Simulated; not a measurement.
Compare A (`C=COC(C)C`) with its isomer B (`CC(=O)C(C)C`).

Isolated molecules relaxed with PBE0-D4/def2-TZVP; ΔE leaves out vibrations. CCSD(T)/CBS is the MP2 limit (def2-TZVPP, def2-QZVPP) plus CCSD(T) − MP2 in def2-TZVPP, frozen cores. DFT in def2-TZVPP. B3LYP here is the variant with VWN-RPA as its local correlation; programs differ in this. One conformer a species, not always the lowest.

Problem. Which is lower in electronic energy at CCSD(T)/CBS, and by how much? (Estimate.)

Solution. The program gave: B, by 83.7 kJ/mol.

Problem. Give E(B) − E(A) in kJ/mol with PBE0-D4, B2PLYP, CCSD/def2-TZVPP, CCSD(T)/def2-TZVPP, B3LYP-D4, B3LYP, MP2/def2-TZVPP. (Best estimate.)

Solution. Computed: PBE0-D4 -85.7, B2PLYP -83.7, CCSD/def2-TZVPP -86.7, CCSD(T)/def2-TZVPP -85.7, B3LYP-D4 -80.7, B3LYP -79.2, MP2/def2-TZVPP -90.7. None reverses the order clearly.

Largest T1 diagnostic: 0.012.

Wall time of a run on species here: PBE0-D4/def2-TZVP vibrational analysis, 2.5 min. It ran on one NVIDIA H100 GPU, with 2 threads of AMD EPYC 7R13. Shared host and GPU; development build.
